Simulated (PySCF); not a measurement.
Static response to an electric field

Vinylene carbonate, C₃H₂O₃.
Numbering: `[O:1]=[c:2]1[o:3][cH:4][cH:5][o:6]1` (hydrogens: H7 on C4; H8 on C5)

Structure used (GFN2-xTB, normal-mode sample at 300 K), in Å, numbered top down from 1:
```xyz
8
C3H2O3 angstrom
O      2.4756   -0.0518    0.0907
C      1.2738   -0.0153    0.0393
O      0.5318   -1.0971   -0.0702
C     -0.7841   -0.6679   -0.0051
C     -0.8107    0.6684   -0.0172
O      0.4650    1.1892    0.0422
H     -1.4426   -1.5112   -0.0807
H     -1.6862    1.2610    0.0722
```

Level: wB97X-D/def2-SVPD (PySCF), static field, nuclei fixed, core orbitals frozen in the response. The polarisability tensor in these axes (au):

```
x   54.20 -0.58  0.69
y   -0.58 44.49 -0.02
z    0.69 -0.02 29.15
```

Q: Give the principal values, the mean and the anisotropy Δα = √{½[(α1 − α2)² + (α2 − α3)² + (α1 − α3)²]}.

A: Principal values 29.13, 44.45 and 54.25 au; mean 42.61 au = 6.31 Å³ = 7.03 × 10⁻⁴⁰ C²·m²/J; Δα = 21.93 au (51 % of the mean).

Q: What is the dipole moment, and where does it point?

A: (-4.75, -0.33, -0.09) D, 4.77 D in size, pointing from the negative to the positive side. Measured along this direction, the outermost atoms are O1 at the negative end and H8 and H7 at the positive end.

Q: Sum over states: ᾱ = Σ f/ω², ω in Eh. What share falls to these 5 lowest TDDFT singlets (eV, f)? 6.63, 0.0968; 6.74, 0.0139; 6.82, 0.0692; 7.08, 0.0958; 7.57, 0.0201.

A: They add up to 4.64 au, 10.9 % of the 42.61 au; the largest single term is 1.63 au, from the state at 6.63 eV. Terms in order: 1.63, 0.23, 1.10, 1.42, 0.26 au. Higher excitations give the rest. The strengths listed sum to 0.296.

Q: Traceless (Buckingham) quadrupole moment about the centre of nuclear charge: eigenvalues?

A: -1.50, 0.33, 1.17 D·Å. The values depend on the origin, since the dipole doesn't vanish. The electronic extent ⟨r²⟩ about the same centre is 410 bohr², a root-mean-square distance of 1.62 Å for the 44 electrons.

Q: Find the Langevin capture rate constant for O2+ (31.990 u) meeting this molecule (86.000 u), k = 2.342 × 10⁻⁹ cm³/s × √(α in Å³ / reduced mass in u).

A: The reduced mass is 23.32 u, so k = 1.22 × 10⁻⁹ cm³/s. The formula leaves out the permanent dipole, which adds to the capture rate.

Q: Directions of the eigenvectors, and the extent of the frame along each?

A: Largest value along (1.00, -0.06, 0.03), where the nuclei span 4.23 Å; middle along (0.06, 1.00, 0.00), 2.81 Å; least along (-0.03, 0.00, 1.00), 0.20 Å. The response follows the extents in order.

This is a thermally displaced structure (GFN2-xTB, normal-mode sample at 300 K), isolated molecule.

The run behind these numbers computed excited states as well. On Arm Neoverse V2, one thread, on a shared host, this took 11 s of wall time.

The pairwise dispersion term of wB97X-D wasn't added to the energies; at a given geometry it leaves orbitals and properties as they are.
